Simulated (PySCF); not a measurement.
An unknown is described by computed data only.

Elements present: C, H, P and S. Monoisotopic mass: 120.0163 u.

| Item | Value |
| --- | --- |
| Polarisability | 96.6 au [B3LYP/def2-SVPD] |
| UV, first state | lowest singlet excitation: 4.35 eV (285 nm, f = 0.005) [TDDFT B3LYP/def2-SVPD] |
| 1H NMR | chemical shifts (computed TMS as zero) by class: 7.03 (1 H), 6.63 (1 H), 6.51 (1 H), 1.56 (6 H) ppm [GIAO PBE0/pcSseg-1] |
| Rotational structure | rotational constants A, B, C: 2.346, 2.166, 1.629 GHz [GFN2-xTB] |
| 13C NMR | chemical shifts (computed TMS as zero) by class: 144.9 (1 C), 141.8 (1 C), 26.8 (2 C) ppm [GIAO PBE0/pcSseg-1] |
| UV, strongest line | among the 8 lowest singlet transitions: S3 at 5.49 eV (226 nm, f = 0.043) [TDDFT B3LYP/def2-SVPD] |
| NMR, other nuclei | isotropic shieldings of nuclei other than C and H, by class: 304 (1 P), 775 (1 S) ppm [GIAO PBE0/pcSseg-1] |
| Dipole | 4.59 D [B3LYP/def2-SVPD] |

Gas-phase values; electronic properties from PySCF, density fitting. Levels stand in brackets. The structure is a single GFN2-xTB conformer in the gas phase; no vibrational or solvent corrections. NMR values are class means; diastereotopic atoms form classes of their own.

Question: Which formula fits the mass and the elements?

Answer: C4H9PS (calculated 120.0163). No other formula that holds each of these elements comes within 0.0003 u with a fitting electron parity and a possible valence count.

Question: What is the compound? Reason from the data.

Answer: Numbering: `[CH2:1]=[CH:2][P:3]([CH3:4])([CH3:5])=[S:6]`. 4 carbons fall into 3 classes; from least to most shielded: terminal =CH2 carbon [C1] (144.9 ppm), alkene CH carbon [C2] (141.8 ppm), sp3 carbon bound to phosphorus [C4/C5] (26.8 ppm, 2 C). Hydrogen classes from least to most shielded: 1 H on a terminal =CH2 carbon, C1 (7.03 ppm), 1 H on a terminal =CH2 carbon, C1 (6.63 ppm), 1 H on an alkene CH carbon, C2 (6.51 ppm), 6 H on 2 like atoms (sp3 carbon bound to phosphorus), C4/C5 (1.56 ppm). The other shieldings belong to: 304 ppm, phosphorus bonded to 3 C and S [P3]; 775 ppm, sulfur bonded to P [S6]. S1 is mainly HOMO→LUMO (weight 1.00); the largest Löwdin shares of the orbital it empties are 0.75 on the sulfur bonded to P and 0.14 on the phosphorus bonded to 3 C and S, of the orbital it fills 0.38 on the terminal =CH2 carbon, 0.30 on the alkene CH carbon, 0.07 on the phosphorus bonded to 3 C and S and 0.06 on a vinylic hydrogen. The optimised geometry has point group Cs and is an asymmetric top. Structure: `C=CP(C)(C)=S`. Computed isomers that give other values at the same levels: `C[C@H]1C[P@@H](=S)C1` (13C chemical shifts (computed TMS as zero) by class: 48.7 (2 C), 26.0 (1 C), 24.3 (1 C) ppm); `C[C@@H]1CC[P@@H]1=S` (13C chemical shifts (computed TMS as zero) by class: 46.0 (1 C), 38.4 (1 C), 23.2 (1 C), 15.9 (1 C) ppm); `C/C=P/CSC` (13C chemical shifts (computed TMS as zero) by class: 210.4 (1 C), 37.4 (1 C), 25.1 (1 C), 20.8 (1 C) ppm). The assignments are read from this structure; whether some other isomer fits the data as well wasn't checked.

Shape of the structure used: `[CH2:1]=[CH:2][P:3]([CH3:4])([CH3:5])=[S:6]`: C1–C2–P3–C4 126°.

Wall times with 15 atoms in the input: TDDFT B3LYP/def2-SVPD, 29 s; PBE0/pcSseg-1 NMR shielding (4 runs), 19 to 74 s each. They ran on one thread of Arm Neoverse V1 (where recorded). This isn't a like-for-like benchmark. Some hosts were shared, so the times are rough.
